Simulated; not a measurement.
Spinel ZnGa2O4, treated with revPBE (plane waves, PAW).

Numerical settings: plane-wave cutoff 520 eV, 8×8×8 k mesh, Fermi–Dirac smearing 0.01 eV, scalar-relativistic PAW data made under PBE.

Cell (relaxed at this level):

Space group Fd-3m, origin choice 1 (No. 227); a = b = c = 8.5063 Å, α = β = γ = 90.00°

```csv
atom,site,symmetry,x,y,z
Zn,8b,-43m,0.5000,0.5000,0.5000
Ga,16c,.-3m,0.1250,0.1250,0.1250
O,32e,.3m,0.3633,0.3633,0.3633
```
(The calculation used a cell of 14 atoms; values per cell refer to that cell.)

Question: What does this level give for the bulk modulus B0, band gap, smallest direct gap on the k points sampled and pressure derivative B′ of the bulk modulus?

Answer: 
bulk modulus B0: 159 GPa
band gap: 2.27 eV (indirect)
smallest direct gap on the k points sampled: 2.44 eV
pressure derivative B′ of the bulk modulus: 4.5

Note: the bulk modulus comes from volumes at which shape and atoms were relaxed.

Spin–orbit coupling is not included.

The computed numbers hold no vibrational or temperature effects.

It cost very roughly 11 core-minutes of CPU time.

The program is a quantum-chemistry and plane-wave code.
